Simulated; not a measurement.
in.yaml

```yaml
crystal:
  periodic: [false, false, false]
  atoms:
    - {symbol: B, position_ang: [0.000000, -0.108987, 0.929040]}
    - {symbol: Al, position_ang: [0.000000, 0.000660, -3.034444]}
    - {symbol: H, position_ang: [0.000000, 0.108328, 2.105405]}
basis:
  gaussian: {orbitals: def2-SVPD}
magnetization: {spin_polarized: false, initial_magnetization: 1}
hamiltonian: {pseudopotentials: {relativity: none}}
correlation: {method: ccsd, electrons: all, diis_vectors: 12}
```

```sh
$ dft run in.yaml --threads 1 --pin off --events-out ev --progress --plain --max-ram 2393MiB
```

Question: Roughly how long does this take on 1 thread of Arm Neoverse V2, shared host, and how much host memory?

Answer: 19 s wall and 0.2 GiB.

```
492 factors; integrals over basis functions are off by at most 9.3e-4 eV
mean field evaluation 1: about -7259.7300 eV, gradient 1.1e1 eV
mean field evaluation 2: about -7259.7357 eV, gradient 1.1e1 eV
mean field evaluation 4: about -7261.9147 eV, gradient 7.9e0 eV
mean field evaluation 8: about -7262.4485 eV, gradient 3.0e-1 eV
mean field evaluation 16: about -7262.4494 eV, gradient 1.1e-1 eV
mean field evaluation 32: about -7262.4511 eV, gradient 7.3e-5 eV
mean field evaluation 64: about -7260.4756 eV, gradient 8.6e0 eV
mean field evaluation 96: about -7262.4492 eV, gradient 2.3e-4 eV
mean field evaluation 128: about -7262.4502 eV, gradient 6.6e-3 eV
mean field evaluation 160: about -7262.2695 eV, gradient 1.1e0 eV
...
mean field evaluation 960: about -7262.7235 eV, gradient 8.4e-3 eV
mean field evaluation 992: about -7262.3691 eV, gradient 3.0e0 eV
mean field evaluation 1024: about -7262.2640 eV, gradient 1.5e0 eV
mean field evaluation 1056: about -7262.7215 eV, gradient 8.3e-2 eV
mean field evaluation 1088: about -7262.6635 eV, gradient 1.0e0 eV
mean field evaluation 1120: about -7262.2832 eV, gradient 6.8e-1 eV
mean field evaluation 1152: about -7259.2594 eV, gradient 8.7e0 eV
mean field evaluation 1184: about -7262.5462 eV, gradient 3.1e-1 eV
mean field evaluation 1216: about -7262.7113 eV, gradient 2.8e-1 eV
determinant -7262.45112635 eV, -266.8901562271 hartree, with singles and doubles -7266.55791655 eV, -267.0410779835 hartree
determinant -7262.44924853 eV, -266.8900872186 hartree, with singles and doubles -7266.55617263 eV, -267.0410138953 hartree
determinant -7262.10996624 eV, -266.8776188244 hartree, with singles and doubles -7266.30284624 eV, -267.0317043223 hartree
determinant -7259.34767747 eV, -266.7761065845 hartree, with singles and doubles -7263.23478723 eV, -266.9189552333 hartree
determinant -7258.95435119 eV, -266.7616521101 hartree, with singles and doubles -7264.36302282 eV, -266.9604171265 hartree
determinant -7258.91436095 eV, -266.7601824959 hartree, with singles and doubles -7264.33004109 eV, -266.9592050704 hartree
determinant -7262.45112635 eV, -266.8901562271 hartree, with singles and doubles -7266.51282525 eV, -267.0394209085 hartree
determinant -7262.44924853 eV, -266.8900872186 hartree, with singles and doubles -7266.51092432 eV, -267.0393510507 hartree
determinant -7262.10996624 eV, -266.8776188244 hartree, with singles and doubles -7266.25508436 eV, -267.0299491055 hartree
reference -7262.45112635 eV, -266.8901562271 hartree; 10, 9 occupied and 42, 43 virtual orbitals, 492 factors
second order -2.88357209 eV of doubles, -0.05287476 eV of singles
cycle   1  -4.06169901 eV  change   -1.1e-7 eV  update   4.9e-6
Total energy: -7266.51282536 eV, -267.0394209125 hartree
```
